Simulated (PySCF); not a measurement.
# B2PLYP/def2-SVPD run of C2H2S (ethynethiol)

What is the vertical electron affinity of C2H2S (ethynethiol) at B2PLYP/def2-SVPD? 

The results are computed with PySCF 2.14.0.

### Step 1. The structure to begin with

C2H2S has 5 atoms, charge 0, and is taken as a singlet. As SMILES, `C#CS`. Geometry: relaxed at PBE0-D4/def2-TZVP.

Bond lengths: C1–C2 1.204 Å, C2–S3 1.679 Å, C1–H4 1.064 Å, S3–H5 1.346 Å. Angles: C1–C2–S3 175.2°, C2–C1–H4 179.3°, C2–S3–H5 96.7°.

### Step 2. A single-point energy at B2PLYP/def2-SVPD

calc.py

```python
# C#CS
from pyscf import gto, dft, mp

molecule = gto.M(
    atom=[
    ('C', (-1.196800, -0.342000, 0.001900)),
    ('C', (0.000700, -0.223700, 0.026100)),
    ('S', (1.678900, -0.197600, 0.083400)),
    ('H', (-2.256800, -0.433400, -0.021800)),
    ('H', (1.823900, 1.123100, -0.131000)),
],
    max_memory=1860,
    verbose=3,
    basis='def2-svpd',
    charge=0,
)

myscf = dft.RKS(molecule, xc='0.53*HF + 0.47*B88, 0.73*LYP')
myscf.grids.level = 5
myscf.conv_tol = 1e-10
myscf.kernel()
if not myscf.converged:
    myscf = myscf.newton().run(myscf.mo_coeff, myscf.mo_occ)

pt = mp.MP2(myscf, frozen=7).run()
energy = myscf.e_tot + 0.27 * pt.e_corr
print('PT2 part  %.8f' % (0.27 * pt.e_corr))
print('E = %.10f Eh' % energy)
```

On the command line:

```sh
$ OMP_NUM_THREADS=1 python calc.py
```

Standard output:

```text
converged SCF energy = -474.992984987892
E(RMP2) = -475.498650375915  E_corr = -0.505665388022587
E(SCS-RMP2) = -475.488411293936  E_corr = -0.495426306043952
PT2 part  -0.13652965
E = -475.1295146427 Eh
```

Wall time 14 s (1 thread of Arm Neoverse V1, shared host); peak memory 0.39 GiB.

### Step 3. The doublet anion, same level

input.py

```python
from pyscf import gto, dft, mp

mol = gto.M(
    atom='''
C     -2.261624    -0.646286     0.003590
C      0.001323    -0.422732     0.049322
S      3.172661    -0.373410     0.157603
H     -4.264734    -0.819007    -0.041196
H      3.446671     2.122351    -0.247554
''',
    max_memory=1860,
    basis='def2-svpd',
    charge=-1,
    spin=1,
    verbose=3,
    unit='bohr',
)

ks = dft.UKS(mol)
ks.xc = '0.53*HF + 0.47*B88, 0.73*LYP'
ks.grids.level = 5
ks.conv_tol = 1e-10
ks.kernel()
if not ks.converged:
    ks = ks.newton().run(ks.mo_coeff, ks.mo_occ)

pt = mp.MP2(ks, frozen=7).run()
etot = ks.e_tot + 0.27 * pt.e_corr
print('PT2 part  %.8f' % (0.27 * pt.e_corr))
print('Final energy', etot)
```

On the command line:

```sh
$ OMP_NUM_THREADS=1 python input.py
```

Standard output:

```text
WARN: HOMO -0.012833545304765 >= LUMO -0.0128335453047668

converged SCF energy = -474.935527244137  <S^2> = 0.75121832  2S+1 = 2.001218
E(UMP2) = -475.467767234884  E_corr = -0.532239990747597
E(SCS-UMP2) = -475.451308235449  E_corr = -0.515780991312808
PT2 part  -0.14370480
Final energy -475.0792320416385
```

Wall time 43 s (1 thread of Arm Neoverse V1, shared host); peak memory 0.41 GiB.

### Step 4. Summary of results

Level: B2PLYP/def2-SVPD, 7 core orbitals frozen.

```
                                                               quantity          value
                                            singlet C2H2S: total energy  -475.12951 Eh
                                           singlet C2H2S: dipole moment         0.85 D
                       singlet C2H2S: HOMO energy (SCF part's orbitals)       -7.93 eV
                       singlet C2H2S: LUMO energy (SCF part's orbitals)        0.74 eV
                     singlet C2H2S: HOMO–LUMO gap (SCF part's orbitals)        8.67 eV
                                            doublet anion: total energy  -475.07923 Eh
doublet anion: HOMO energy (SCF part's orbitals) (highest over α and β)        2.41 eV
 doublet anion: LUMO energy (SCF part's orbitals) (lowest over α and β)        4.77 eV
                                                    doublet anion: ⟨S²⟩          0.751
                      vertical electron affinity (to the doublet anion)      -1.368 eV
```

What this shows: The anion lies 1.37 eV (132 kJ/mol) above the neutral: the electron isn't bound at this level, and such a value depends on the basis. Mulliken charges (singlet C2H2S) run from -0.75 on C1 to +1.06 on C2; in a basis this large or diffuse they mean little. The HOMO of this anion lies above zero, so its frontier levels hang on the basis. Mulliken charges (doublet anion) run from -1.82 on S3 to +1.74 on C2; in a basis this large or diffuse they mean little. The HOMO (doublet anion) lies at positive energy, 2.41 eV: either the electron is unbound or self-interaction and a compact basis push the level up; values depend on the basis.
